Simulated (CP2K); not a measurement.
# GFN2-xTB run of CH2S (methanethial)

What is the energy change on altering one bond length of CH2S (methanethial) at GFN2-xTB? 

Program for the calculation: CP2K 2026.2.

6 further runs of the same task are left out: 3 that didn't finish, 3 set aside as unsound or not needed.

**1. The system as given**

CH2S has 4 atoms, charge 0, and is taken as a singlet. As SMILES, `C=S`. The shape is that of a PBE0-D4/def2-TZVP optimisation.

Bond lengths: C1–S2 1.599 Å, C1–H3 1.090 Å, C1–H4 1.090 Å. Angles: S2–C1–H3 122.2°, S2–C1–H4 122.2°, H3–C1–H4 115.6°.

**2. A single-point energy at GFN2-xTB**

The input, calc.inp:

```
&FORCE_EVAL
   METHOD QUICKSTEP
   &DFT
      CHARGE 0
      MULTIPLICITY 1
      ! Quickstep
      &QS
         METHOD XTB
         EPS_DEFAULT 1.0E-10
         &XTB
            GFN_TYPE TBLITE
            &TBLITE
               METHOD GFN2
            &END TBLITE
            CHECK_ATOMIC_CHARGES F
         &END XTB
      &END QS
      &POISSON
         PERIODIC NONE
         POISSON_SOLVER ANALYTIC
      &END POISSON
      &SCF
         SCF_GUESS ATOMIC
         EPS_SCF 1.0E-06
         MAX_SCF 150
         ADDED_MOS 2
         &DIAGONALIZATION
            ALGORITHM STANDARD
         &END DIAGONALIZATION
         &MIXING
            METHOD DIRECT_P_MIXING
            ALPHA 0.4
         &END MIXING
         &SMEAR ON
            METHOD FERMI_DIRAC
            ELECTRONIC_TEMPERATURE [K] 300
         &END SMEAR
      &END SCF
      ! extra output
      &PRINT
         &MOMENTS
            PERIODIC F
            REFERENCE COM
            MAX_MOMENT 1
         &END MOMENTS
         &MO ON
            ENERGIES T
            OCCUPATION_NUMBERS T
            NDIGITS 6
            &EACH
               QS_SCF 0
            &END EACH
            ADD_LAST NUMERIC
         &END MO
         &HIRSHFELD OFF
         &END HIRSHFELD
      &END PRINT
   &END DFT
   ! atoms, cell and kinds
   &SUBSYS
      ! box in angstrom
      &CELL
         ABC [angstrom] 12.3 10.7 11.7
         PERIODIC NONE
      &END CELL
      &COORD
         C      5.885735     5.211045     6.063270
         S      7.290225     5.701125     6.650570
         H      5.009775     5.067295     6.696540
         H      5.741615     4.998875     5.003460
      &END COORD
   &END SUBSYS
&END FORCE_EVAL
&GLOBAL
   PROJECT calc
   RUN_TYPE ENERGY
   PRINT_LEVEL MEDIUM
&END GLOBAL
```

Launch:

```console
$ OMP_NUM_THREADS=1 cp2k.psmp -i calc.inp -o calc.out
```

Log:

```text
CP2K| version string:                                       CP2K version 2026.2
[...]
 GLOBAL| Method name                                                        CP2K
[...]
 GLOBAL| Run type                                                         ENERGY
[...]
                             - Atoms:                                          4
[...]
                             - Spherical basis functions:                     15
[...]
 Number of electrons:                                                         12
[...]
  *** SCF run converged in    13 steps ***
[...]
  Fermi energy:                                                -0.34822103369515
[...]
 TB_DIPOLE| Moment [Debye]         -1.25963291      -0.43952751      -0.52672905
 TB_DIPOLE| Derivative [a.u.]       0.00000000       0.00000000       0.00000000
[...]
 ENERGY| Total FORCE_EVAL ( QS ) energy [hartree]             -6.349736774909142
[...]
```

Wall time 0.22 s (1 thread of Arm Neoverse V2, shared host).

**3. The distorted shape, same level**

The input, mol.inp:

```
&force_eval
  method QS
  &dft
    charge 0
    multiplicity 1
    # Quickstep
    &qs
      method XTB
      eps_default 1.0E-10
      &xtb
        gfn_type TBLITE
        &tblite
          method GFN2
        &end tblite
        check_atomic_charges F
      &end xtb
    &end qs
    # cluster boundary conditions
    &poisson
      periodic NONE
      poisson_solver ANALYTIC
    &end poisson
    # self-consistent field
    &scf
      scf_guess ATOMIC
      eps_scf 1.0E-06
      max_scf 150
      added_mos 2
      &diagonalization
        algorithm STANDARD
      &end diagonalization
      &mixing
        method DIRECT_P_MIXING
        alpha 0.4
      &end mixing
      &smear ON
        method FERMI_DIRAC
        electronic_temperature [K] 300
      &end smear
    &end scf
    &print
      &moments
        periodic F
        reference COM
        max_moment 1
      &end moments
      &mo ON
        energies T
        occupation_numbers T
        ndigits 6
        &each
          qs_scf 0
        &end each
        add_last NUMERIC
      &end mo
      &hirshfeld OFF
      &end hirshfeld
    &end print
  &end dft
  &subsys
    &cell
      abc [angstrom] 12.3 10.7 11.9
      periodic NONE
    &end cell
    &coord
      C      5.885735     5.226961     6.242772
      S      7.290225     5.717041     6.830072
      H      5.009775     5.083211     6.876042
      H      5.719993     4.982959     5.023958
    &end coord
  &end subsys
&end force_eval

&global
  project_name mol
  run_type ENERGY
  print_level MEDIUM
&end global
```

Launch:

```console
$ OMP_NUM_THREADS=1 cp2k.psmp mol.inp > mol.out
```

Log:

```text
CP2K| version string:                                       CP2K version 2026.2
[...]
 GLOBAL| Method name                                                        CP2K
[...]
 GLOBAL| Run type                                                         ENERGY
[...]
                             - Atoms:                                          4
[...]
                             - Spherical basis functions:                     15
[...]
 Number of electrons:                                                         12
[...]
  *** SCF run converged in    13 steps ***
[...]
  Fermi energy:                                                -0.34875590812730
[...]
 TB_DIPOLE| Moment [Debye]         -1.23220589      -0.41416698      -0.41776680
 TB_DIPOLE| Derivative [a.u.]       0.00000000       0.00000000       0.00000000
[...]
 ENERGY| Total FORCE_EVAL ( QS ) energy [hartree]             -6.337943728473111
[...]
```

Run time: 0.22 s. Hardware: 1 thread of Arm Neoverse V2, shared host.

**4. Results**

At GFN2-xTB:

```
                                                         quantity         value
                                        first shape: total energy   -6.34974 Eh
           first shape: dipole moment (from atomic charges alone)        1.43 D
                                         first shape: HOMO energy     -10.11 eV
                                         first shape: LUMO energy      -8.84 eV
                                       first shape: HOMO–LUMO gap       1.27 eV
                                   first shape: dispersion energy  -3.06 kJ/mol
                                    distorted shape: total energy   -6.33794 Eh
       distorted shape: dipole moment (from atomic charges alone)        1.37 D
                                     distorted shape: HOMO energy     -10.15 eV
                                     distorted shape: LUMO energy      -8.83 eV
                                   distorted shape: HOMO–LUMO gap       1.32 eV
                               distorted shape: dispersion energy  -3.08 kJ/mol
energy change with the C1–H4 bond stretched from 1.090 to 1.254 Å      0.321 eV
```

With the C1–H4 bond stretched from 1.090 to 1.254 Å the energy rises by 0.32 eV (31.0 kJ/mol). The first shape isn't relaxed at this level, so the change isn't measured from a minimum. The dipole (first shape) comes from point charges on the atoms alone, without atomic dipoles, so it is partial. The dipole (distorted shape) comes from point charges on the atoms alone, without atomic dipoles, so it is partial.
